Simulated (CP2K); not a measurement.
**C2H4Cl2 (1,2-dichloroethane) at AM1**

What is the energy change on altering one bond length of C2H4Cl2 (1,2-dichloroethane) at AM1? 

The calculation is run with CP2K 2026.2.

6 further runs of the same task are left out: 6 that didn't finish.

## 1. Starting point

C2H4Cl2: 8 atoms, total charge 0, spin state singlet. As SMILES, `ClCCCl`. Geometry: relaxed at PBE0-D4/def2-TZVP. This is one conformer, not always the lowest.

Bond lengths: Cl1–C2 1.776 Å, C2–C3 1.504 Å, C3–Cl4 1.776 Å, C2–H5 1.091 Å, C2–H6 1.089 Å, C3–H7 1.091 Å, C3–H8 1.089 Å. Some angles: Cl1–C2–C3 112.5°, C2–C3–Cl4 112.5°, Cl1–C2–H5 107.0°, Cl1–C2–H6 107.4°, C3–C2–H5 109.3°, C3–C2–H6 111.2°, C2–C3–H7 109.3°, C2–C3–H8 111.2°, Cl4–C3–H7 107.0°, Cl4–C3–H8 107.4°.

## 2. A single-point energy at AM1

The input, job.inp:

```
&global
    project_name job
    run_type ENERGY
    print_level MEDIUM
&end global

&force_eval
    method QUICKSTEP
    &dft
        &qs
            method AM1
            eps_default 1.0E-10
            &se
                &coulomb
                    cutoff [angstrom] 50
                    rc_range [angstrom] 0
                &end coulomb
                &exchange
                    cutoff [angstrom] 50
                    rc_range [angstrom] 0
                &end exchange
            &end se
        &end qs
        &poisson
            periodic NONE
            poisson_solver ANALYTIC
        &end poisson
        &scf
            scf_guess ATOMIC
            eps_scf 1.0E-07
            max_scf 30
            &ot
                minimizer CG
                preconditioner FULL_ALL
            &end ot
            &outer_scf
                eps_scf 1.0E-07
                max_scf 8
            &end outer_scf
        &end scf
        &print
            &moments
                periodic F
                reference COM
                max_moment 1
            &end moments
            &mo_cubes
                nlumo 3
                nhomo -1
                write_cube F
            &end mo_cubes
            &hirshfeld OFF
            &end hirshfeld
        &end print
    &end dft
    &subsys
        &cell
            abc 15.6 15.6 14.6
            periodic NONE
        &end cell
        &coord
            SCALED T
            Cl   0.38355609   0.52335481   0.46779452
            C    0.48487724   0.54998173   0.51541438
            C    0.55478237   0.49013237   0.48471301
            Cl   0.54226571   0.38504455   0.52955068
            H    0.50005353   0.61495545   0.49295411
            H    0.47799135   0.54927724   0.58964315
            H    0.61644391   0.51406442   0.50905137
            H    0.55644263   0.48479135   0.41035685
        &end coord
    &end subsys
&end force_eval
```

The run is started by

```bash
$ OMP_NUM_THREADS=1 cp2k.psmp -i job.inp > job.out 2>&1
```

Log, cut to the lines that bear on the results:

```text
CP2K| version string:                                       CP2K version 2026.2
[...]
 GLOBAL| Method name                                                        CP2K
[...]
 GLOBAL| Run type                                                         ENERGY
[...]
                             - Atoms:                                          8
[...]
                             - Spherical basis functions:                     20
[...]
 Number of electrons:                                                         26
[...]
     1 OT CG       0.15E+00    0.0     0.45371228       -34.2231706171 -3.42E+01
[...]
     6 OT CG       0.38E+00    0.0     0.00000006       -38.9304232681 -5.73E-12
  *** SCF run converged in     6 steps ***
  Core-core repulsion energy [eV]:                           1565.57542040492535
  Core Hamiltonian energy [eV]:                             -1702.72701765114425
  Two-electron integral energy [eV]:                        -1844.39818799932846
  Electronic energy [eV]:                                   -2624.92611165080871
  Total energy [eV]:                                        -1059.35069124588335
  Atomic reference energy [eV]:                              1057.98681645756278
  Heat of formation [kcal/mol]:                               -31.45170228469634
[...]
 SE_DIPOLE| Moment [Debye]         -1.54370887      -1.78609647      -0.03532758
 SE_DIPOLE| Derivative [a.u.]       0.00000000       0.00000000       0.00000000
 *** WARNING in qs_scf_post_se.F:140 :: Printing of MO cube files not ***
 *** implemented for Semi-Empirical method.                           ***
 ENERGY| Total FORCE_EVAL ( QS ) energy [hartree]            -38.930423268078073
[...]
```

Run time: 0.48 s. Hardware: 1 thread of Arm Neoverse V2, shared host.

## 3. The distorted shape, same level

The input, job.inp:

```
&GLOBAL
  PROJECT_NAME job
  RUN_TYPE ENERGY
  PRINT_LEVEL MEDIUM
&END GLOBAL
&FORCE_EVAL
  METHOD QUICKSTEP
  &DFT
    CHARGE 0
    MULTIPLICITY 1
    &QS
      METHOD AM1
      EPS_DEFAULT 1.0E-10
      &SE
        &COULOMB
          CUTOFF [angstrom] 50
          RC_RANGE [angstrom] 0
        &END COULOMB
        &EXCHANGE
          CUTOFF [angstrom] 50
          RC_RANGE [angstrom] 0
        &END EXCHANGE
      &END SE
    &END QS
    &POISSON
      PERIODIC NONE
      POISSON_SOLVER ANALYTIC
    &END POISSON
    &SCF
      SCF_GUESS ATOMIC
      EPS_SCF 1.0E-07
      MAX_SCF 30
      &OT ON
        MINIMIZER CG
        PRECONDITIONER FULL_ALL
      &END OT
      &OUTER_SCF
        EPS_SCF 1.0E-07
        MAX_SCF 8
      &END OUTER_SCF
    &END SCF
    &PRINT
      &MOMENTS
        PERIODIC F
        REFERENCE COM
        MAX_MOMENT 1
      &END MOMENTS
      &MO_CUBES
        NLUMO 3
        NHOMO -1
        WRITE_CUBE F
      &END MO_CUBES
      &HIRSHFELD OFF
      &END HIRSHFELD
    &END PRINT
  &END DFT
  &SUBSYS
    &CELL
      ABC [angstrom] 16.5 16.3 15
      PERIODIC NONE
    &END CELL
    &COORD
      SCALED T
      Cl   0.36347082   0.54526344   0.48060637
      C    0.45926536   0.57074687   0.52695637
      C    0.57823100   0.46764454   0.47316763
      Cl   0.56639706   0.36706969   0.51680963
      H    0.47361385   0.63293031   0.50509503
      H    0.45275506   0.57007264   0.59920570
      H    0.63652918   0.49054883   0.49685697
      H    0.57980070   0.46253288   0.40079430
    &END COORD
  &END SUBSYS
&END FORCE_EVAL
```

The run is started by

```bash
$ OMP_NUM_THREADS=1 cp2k.psmp job.inp > job.out
```

Log, cut to the lines that bear on the results:

```text
CP2K| version string:                                       CP2K version 2026.2
[...]
 GLOBAL| Method name                                                        CP2K
[...]
 GLOBAL| Run type                                                         ENERGY
[...]
                             - Atoms:                                          8
[...]
                             - Spherical basis functions:                     20
[...]
 Number of electrons:                                                         26
[...]
     1 OT CG       0.15E+00    0.0     0.45782148       -34.1983183615 -3.42E+01
[...]
     9 OT CG       0.37E+00    0.0     0.00000003       -38.6382140095 -1.02E-12
  *** SCF run converged in     9 steps ***
  Core-core repulsion energy [eV]:                           1343.11148274655557
  Core Hamiltonian energy [eV]:                             -1689.60102278058685
  Two-electron integral energy [eV]:                        -1409.81946582174032
  Electronic energy [eV]:                                   -2394.51075569145678
  Total energy [eV]:                                        -1051.39927294490144
  Atomic reference energy [eV]:                              1057.98681645756278
  Heat of formation [kcal/mol]:                               151.91237430443482
[...]
 SE_DIPOLE| Moment [Debye]         -1.34773716      -1.55913868      -0.03082305
 SE_DIPOLE| Derivative [a.u.]       0.00000000       0.00000000       0.00000000
 *** WARNING in qs_scf_post_se.F:140 :: Printing of MO cube files not ***
 *** implemented for Semi-Empirical method.                           ***
 ENERGY| Total FORCE_EVAL ( QS ) energy [hartree]            -38.638214009522997
[...]
```

It took 0.5 s on 1 thread of Arm Neoverse V2, shared host.

## 4. Outcome

Level: AM1.

```
                                                         quantity           value
                                        first shape: total energy    -38.93042 Eh
                                       first shape: dipole moment          2.36 D
                                   first shape: heat of formation  -31.5 kcal/mol
                                    distorted shape: total energy    -38.63821 Eh
                                   distorted shape: dipole moment          2.06 D
                               distorted shape: heat of formation  151.9 kcal/mol
energy change with the C2–C3 bond stretched from 1.504 to 2.707 Å        7.951 eV
```

In words: One bond (distorted shape) is far stretched, which a spin-restricted single reference describes badly. With the C2–C3 bond stretched from 1.504 to 2.707 Å the energy rises by 7.95 eV (767 kJ/mol). The first shape isn't relaxed at this level, so the change isn't measured from a minimum. A restricted reference can't describe the breaking bond well at this length.
